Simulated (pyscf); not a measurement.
Optimised with ωB97X-D3(BJ)/def2-SVP in PySCF.

SMILES: [O]=[RuH](=[O])[O][SiH3]
```xyz
9

O      2.0483    -0.1892    -1.9185
Ru     0.6084     0.5462    -1.6045
O     -0.5046     1.2934    -2.5616
O     -0.2158    -0.2257    -0.1068
Si    -0.2261     0.4321     1.4426
H      1.1205     1.7771    -0.7932
H     -1.0079    -0.4921     2.3057
H     -0.8623     1.7811     1.4266
H      1.1677     0.5605     1.9579
```
Charge 0, spin multiplicity 1.

Problem. How much does it cost (ΔH, 298 K, ωB97M-D3(BJ)/def2-TZVP) to split O=RuH(=O)–O–SiH₃ [singlet] at its O–Si bond into [O=RuH(=O)=O]• + SiH₃•?

Solution. O–Si to [O=RuH(=O)=O]• + SiH₃•: 4.23 eV. The 7 functionals that were run give +3.35 (PBE) to +4.33 eV (M06-2X). SiH₃• is drawn with the spin at the cut bond, the ruthenium radical with three Ru=O bonds and so with the spin on Ru; where the spin really sits was not checked. Other isomers of O=RuH(=O)–O–SiH₃ [singlet], [O=RuH(=O)=O]• were not searched in full and may lie lower. A restricted singlet here is unstable towards spin polarisation, as is usual where a triplet lies low; the unpolarised solution was kept, so its energy probably lies too high and the bond cost comes out too low. Open-shell species with a d-block atom are treated with a single determinant here; other states, and whether the spin sits on metal or ligand, were not checked. Elements past Kr carry the def2 core potentials, without spin-orbit coupling.
